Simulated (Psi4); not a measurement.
**CH4N2S (thiourea): MP2/cc-pV(T+d)Z (density fitting, density fitting for correlation, sweep point 4)**

Aim: the vertical ionisation energy of CH4N2S (thiourea) at MP2/cc-pV(T+d)Z (density fitting, density fitting for correlation, sweep point 4), from 2 runs. 

The results are computed with Psi4 1.11.

### Step 1. Starting point

The species is CH4N2S (8 atoms), meant as a singlet with charge 0. SMILES: `NC(N)=S`. The shape is that of a PBE0-D4/def2-TZVP optimisation. This is one conformer, not always the lowest.

Bond lengths: N1–C2 1.355 Å, C2–N3 1.355 Å, C2–S4 1.656 Å, N1–H5 1.005 Å, N1–H6 1.007 Å, N3–H7 1.005 Å, N3–H8 1.007 Å. Angles: N1–C2–N3 114.9°, N1–C2–S4 122.5°, N3–C2–S4 122.5°, C2–N1–H5 115.6°, C2–N1–H6 120.3°, C2–N3–H7 115.6°, C2–N3–H8 120.3°, H5–N1–H6 117.1°, H7–N3–H8 117.1°.

### Step 2. A single-point energy at MP2/cc-pV(T+d)Z (density fitting, density fitting for correlation, sweep point 4)

input.in reads:

```
memory 1600 MB

molecule mol {
  N      0.139170     1.124690    -0.314810
  C     -0.211140    -0.183550    -0.349750
  N      0.125480    -0.894630     0.753200
  S     -0.991870    -0.862260    -1.643000
  H     -0.222080     1.691000    -1.061710
  H      0.309600     1.581210     0.566090
  H     -0.004930    -1.888350     0.685650
  H      0.855790    -0.568120     1.364330
  symmetry c1
}

set basis cc-pV(T+d)Z
set reference rhf
set puream true
set scf_type df
set num_frozen_docc 8

e = energy("mp2")
```

Run with:

```bash
$ psi4 input.in input.out -n 1
```

input.out:

```text
[...]
  Running in c1 symmetry.
[...]
  Nuclear repulsion =  158.226581151710548
[...]
  Multiplicity = 1
[...]
  Nalpha       = 20
  Nbeta        = 20
[...]
    Number of basis functions: 185
[...]
   @DF-RHF iter   1:  -546.59402330080388   -3.39401e-01   2.67459e-03 DIIS/ADIIS
[...]
   @DF-RHF iter  12:  -546.71758814329905   -2.11458e-11   3.97101e-09 DIIS
[...]
    Orbital Energies [Eh]
    ---------------------
    Doubly Occupied:
       1A    -91.880614     2A    -15.599602     3A    -15.599577
       4A    -11.376075     5A     -8.885730     6A     -6.567408
       7A     -6.565331     8A     -6.564731     9A     -1.309292
      10A     -1.195571    11A     -0.977640    12A     -0.824180
      13A     -0.745276    14A     -0.726801    15A     -0.654846
      16A     -0.581018    17A     -0.511343    18A     -0.441389
      19A     -0.325917    20A     -0.320175
[...]
  @DF-RHF Final Energy:  -546.71758814329905
   => Energetics <=
    Nuclear Repulsion Energy =            158.2265811517105476
    One-Electron Energy =               -1066.5833053735207159
    Two-Electron Energy =                 361.6391360785111146
    Total Energy =                       -546.7175881432990536
[...]
 Multipole Moments:
 ------------------------------------------------------------------------------------
     Multipole            Electronic (a.u.)      Nuclear  (a.u.)        Total (a.u.)
 ------------------------------------------------------------------------------------
 L = 1.  Multiply by 2.5417464519 to convert [e a0] to [Debye]
 Dipole X            :         -1.3144472            2.3207811            1.0063340
 Dipole Y            :         -1.1426675            2.0175071            0.8748396
 Dipole Z            :         -2.1773375            3.8442639            1.6669263
 Magnitude           :                                                    2.1346419
[...]
```

Wall time 6 s (1 thread of Intel Xeon at 2.70GHz, shared host); peak memory 0.41 GiB.

### Step 3. The doublet cation at the same level

job.inp reads:

```
memory 1.6 GB

molecule system {
  1 2
  N      0.139170     1.124690    -0.314810
  C     -0.211140    -0.183550    -0.349750
  N      0.125480    -0.894630     0.753200
  S     -0.991870    -0.862260    -1.643000
  H     -0.222080     1.691000    -1.061710
  H      0.309600     1.581210     0.566090
  H     -0.004930    -1.888350     0.685650
  H      0.855790    -0.568120     1.364330
  symmetry c1
}

set reference uhf
set puream true
set scf_type df
set num_frozen_docc 8
set maxiter 100

E, wfn = energy("mp2/cc-pV(T+d)Z", return_wfn=True)
```

Run with:

```bash
$ psi4 -n 1 job.inp job.out
```

job.out:

```text
[...]
  Running in c1 symmetry.
[...]
  Nuclear repulsion =  158.226581151710548
[...]
  Multiplicity = 2
[...]
  Nalpha       = 20
  Nbeta        = 19
[...]
    Number of basis functions: 185
[...]
   @DF-UHF iter   1:  -546.33290653507754   -7.82844e-02   2.54392e-03 DIIS/ADIIS
[...]
   @DF-UHF iter  19:  -546.45561947049293   -9.20863e-12   5.62630e-09 DIIS
[...]
   @S^2 Observed:                7.659636102E-01
[...]
    Orbital Energies [Eh]
    ---------------------
    Alpha Occupied:
       1A    -92.227063     2A    -15.817080     3A    -15.817053
       4A    -11.618246     5A     -9.229313     6A     -6.924499
       7A     -6.906097     8A     -6.904275     9A     -1.534201
      10A     -1.411239    11A     -1.284050    12A     -1.053865
      13A     -0.965483    14A     -0.958249    15A     -0.866533
      16A     -0.806817    17A     -0.796106    18A     -0.692379
      19A     -0.644974    20A     -0.621127
    Alpha Virtual:
      21A     -0.085601    22A     -0.046373    23A     -0.022745
      24A     -0.004200    25A      0.028738    26A      0.042043
[...]
  @DF-UHF Final Energy:  -546.45561947049293
   => Energetics <=
    Nuclear Repulsion Energy =            158.2265811517105476
    One-Electron Energy =               -1056.1335002422142679
    Two-Electron Energy =                 351.4512996200108432
    Total Energy =                       -546.4556194704928203
  UHF NO Occupations:
  HONO-2 :   18  A 1.9993816
  HONO-1 :   19  A 1.9929699
[...]
 Multipole Moments:
 ------------------------------------------------------------------------------------
     Multipole            Electronic (a.u.)      Nuclear  (a.u.)        Total (a.u.)
 ------------------------------------------------------------------------------------
 L = 1.  Multiply by 2.5417464519 to convert [e a0] to [Debye]
 Dipole X            :         -1.8320219            2.3207811            0.4887593
 Dipole Y            :         -1.5926053            2.0175071            0.4249018
 Dipole Z            :         -3.0346860            3.8442639            0.8095779
 Magnitude           :                                                    1.0367466
[...]
```

It took 7.8 s on 1 thread of Intel Xeon at 2.70GHz, shared host; peak memory 0.41 GiB.

### Step 4. What came out

Level: MP2/cc-pV(T+d)Z (density fitting, density fitting for correlation, sweep point 4), 8 core orbitals frozen.

| quantity | value |
| --- | --- |
| singlet CH4N2S: total energy | -547.46647 Eh |
| singlet CH4N2S: HOMO energy (Hartree–Fock orbitals) | -8.71 eV |
| singlet CH4N2S: LUMO energy (Hartree–Fock orbitals) | 3.13 eV |
| singlet CH4N2S: HOMO–LUMO gap (Hartree–Fock orbitals) | 11.85 eV |
| singlet CH4N2S: correlation energy (8 core orbitals frozen) | -748.9 mEh |
| doublet cation: total energy | -547.15919 Eh |
| doublet cation: HOMO energy (Hartree–Fock orbitals) (highest over α and β) | -16.34 eV |
| doublet cation: LUMO energy (Hartree–Fock orbitals) (lowest over α and β) | -5.74 eV |
| doublet cation: correlation energy (8 core orbitals frozen) | -703.6 mEh |
| doublet cation: ⟨S²⟩ of the reference determinant | 0.766 |
| vertical ionisation energy (to the doublet cation) | 8.362 eV |

**Reading.** The vertical ionisation energy comes to 8.36 eV (807 kJ/mol).
